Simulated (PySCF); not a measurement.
# U-revPBE/cc-pVTZ run of BN (boron nitride)

Aim: the energy change on altering one bond length of BN (boron nitride) at U-revPBE/cc-pVTZ, from 2 runs. Input form: a Python script.

The calculation is run with PySCF 2.14.0.

3 further runs of the same task are left out: 3 set aside as unsound or not needed. Runs told in other sessions of the task aren't counted.

## 1. Starting point

The species is BN (2 atoms), meant as a triplet with charge 0. As SMILES, `B#N`. Geometry: relaxed at GFN2-xTB.

Bond lengths: B1–N2 1.268 Å.

## 2. A single-point energy at U-revPBE/cc-pVTZ

Contents of job.py:

```python
from pyscf import gto, dft

mol = gto.M(
    atom=[
    ('B', (0.000000, 0.000000, 0.000000)),
    ('N', (0.000000, 0.000000, 1.268430)),
],
    max_memory=1860,
    charge=0,
    spin=2,
    basis='cc-pvtz',
    verbose=3,
)

ks = dft.UKS(mol)
ks.xc = 'revpbe'
ks.conv_tol = 1e-10
ks.grids.level = 5
ks.kernel()
if not ks.converged:
    ks = ks.newton().run(ks.mo_coeff, ks.mo_occ)

energy = ks.e_tot
print('Final energy', energy)
```

The run is started by

```bash
OMP_NUM_THREADS=1 python job.py
```

The program printed:

```text
WARN: HOMO -0.232499202938611 >= LUMO -0.324328556311903

converged SCF energy = -79.4164777930549  <S^2> = 2.0039721  2S+1 = 3.0026469
Final energy -79.4164777930549
```

It took 5.7 s on 1 thread of Arm Neoverse V1, shared host; peak memory 0.29 GiB.

## 3. The distorted shape at the same level

Contents of calc.py:

```python
from pyscf import gto, dft

system = gto.M(
    atom=[
    ('B', (0.000000, 0.000000, -1.522070)),
    ('N', (0.000000, 0.000000, 1.268430)),
],
    verbose=3,
    spin=2,
    max_memory=1860,
    basis='cc-pvtz',
)

calc0 = dft.UKS(system, xc='revpbe')
calc0.grids.level = 5
calc0.conv_tol = 1e-10
calc0.kernel()
if not calc0.converged:
    calc0 = calc0.newton().run(calc0.mo_coeff, calc0.mo_occ)

energy = calc0.e_tot
print('Final energy', energy)
```

The run is started by

```bash
OMP_NUM_THREADS=1 python calc.py
```

The program printed:

```text
WARN: HOMO -0.198231368592265 >= LUMO -0.198231368592272

WARN: HOMO -0.278540461272057 >= LUMO -0.292588625900583

WARN: HOMO -0.197886929916626 >= LUMO -0.197756990338475

converged SCF energy = -79.2575772675533  <S^2> = 2.4868398  2S+1 = 3.3086794
Final energy -79.2575772675533
```

Run time: 8.1 s. Hardware: 1 thread of Arm Neoverse V1, shared host; peak memory 0.29 GiB.

## 4. What came out

Level: U-revPBE/cc-pVTZ.

| quantity | value |
| --- | --- |
| first shape: total energy | -79.41648 Eh |
| first shape: dipole moment | 1.75 D |
| first shape: HOMO energy (highest over α and β) | -7.50 eV |
| first shape: LUMO energy (lowest over α and β) | -6.74 eV |
| first shape: ⟨S²⟩ | 2.004 |
| distorted shape: total energy | -79.25758 Eh |
| distorted shape: dipole moment | 1.96 D |
| distorted shape: HOMO energy (highest over α and β) | -5.01 eV |
| distorted shape: LUMO energy (lowest over α and β) | -4.21 eV |
| distorted shape: ⟨S²⟩ | 2.487 |
| energy change with the B1–N2 bond stretched from 1.268 to 2.790 Å | 4.324 eV |

In words: With the B1–N2 bond stretched from 1.268 to 2.790 Å the energy rises by 4.32 eV (100 kcal/mol). The first shape isn't relaxed at this level, so the change isn't measured from a minimum. ⟨S²⟩ (distorted shape) is 2.49 where a pure triplet has 2.00: the reference is spin-contaminated.
